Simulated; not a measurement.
We consider rock-salt TiN, described by PBEsol (plane waves, PAW).

A relaxed, unreconstructed slab of the (100) face has 12 atoms, two equal faces of 8.837 Å² each and an energy of -17135.7494 eV. A bulk cell of 4 atoms with the same orientation and in-plane k mesh has -5712.4603 eV. Energies are extrapolated to zero smearing.

Run with plane-wave cutoff 500 eV, 16×16×1 k mesh (along the axes of the cell as run), Fermi–Dirac smearing 0.05 eV, scalar-relativistic PAW data made under PBE.

Worked out: γ = (E_slab − N E_bulk per atom)/2A = [-17135.7494 − 12 × (-5712.4603/4)]/(2 × 8.837) = 0.0923 eV/Å². With 16.022 J/m² per eV/Å² this is 1.48 J/m², or 0.82 eV per surface cell and face.
